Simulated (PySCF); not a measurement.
## F, SMILES `[F]` (charge 0, multiplicity 2)

The numbers are results of TPSSh-D3(BJ)/def2-TZVP (PySCF), not measurements.

| Quantity | Result |
|---|---|
| highest occupied spin orbital | -11.25 eV |
| dipole moment | 0.00 D |
| total energy | -99.7660 Ha |
| cost | about 4 core-seconds (a rough figure) |

```xyz
1

F      0.0000     0.0000     0.0000
```
Charge 0, spin multiplicity 2.
